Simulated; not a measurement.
**Structure relaxation of Cu2As**

These are results of DFT PBE, scalar-relativistic, plane waves, PAW, not measurements. Cutoff 420 eV, Γ-centred k mesh, Gaussian smearing, no spin polarisation in the final step.

Cu2As was placed on the ThSi2 structure type (I4_1/amd, No. 141), with As in place of Th, Cu in place of Si, at a guessed volume.

```xyz
6
Lattice="-1.8233 1.8233 6.3397 1.8233 -1.8233 6.3397 1.8233 1.8233 -6.3397" Properties=species:S:1:pos:R:3 pbc="T T T"
Cu    0.0000    0.0000    5.2810
Cu    1.8233    0.0000    2.1111
Cu    1.8233    0.0000    4.2286
Cu    0.0000    0.0000    7.3984
As    0.0000    0.0000    0.0000
As    0.0000    1.8233    3.1699
```

Cell and atoms relax at zero pressure; the relaxation can't lower the symmetry of the start. After a coarse first stage the cell is made exact in the group found at 0.06 Å.

Formation energies are uncorrected and refer to the elements' standard structures at the same level.

Task: Describe the relaxed structure.

Result: It keeps I4_1/amd (No. 141), but not the shape of the type it started on. Conventional cell: a = 3.165 Å, c = 18.379 Å. Around Cu lie 2 Cu at 2.49 Å, 4 As at 2.61 Å and 1 Cu at 2.67 Å; around As lie 8 Cu at 2.61 Å.

Space group I4_1/amd:1 (No. 141). a = 3.165 Å, b = 3.165 Å, c = 18.379 Å, α = 90.00°, β = 90.00°, γ = 90.00°
| atom | site | symmetry | x | y | z |
| --- | --- | --- | --- | --- | --- |
| Cu | 8e | 2mm. | 0.0000 | 0.0000 | 0.4273 |
| As | 4a | -4m2 | 0.0000 | 0.0000 | 0.0000 |

Task: What are its volume, energy, density and gap?

Result: The volume per atom is 15.34 Å³ and the density is 7.29 g/cm³. The energy over the elements is 0.30 eV/atom and the gap on the 16×16×16 mesh is 0 eV (a metal).

The final run used a 16×16×16 mesh on its 6-atom cell and 0.10 eV smearing. The k mesh leaves about 4 meV/atom of noise in metals. A structure relaxed within its symmetry needn't be a true minimum.

Cost: 3 runs of about 15 core-minutes in all, on Arm Neoverse V1 (shared hosts).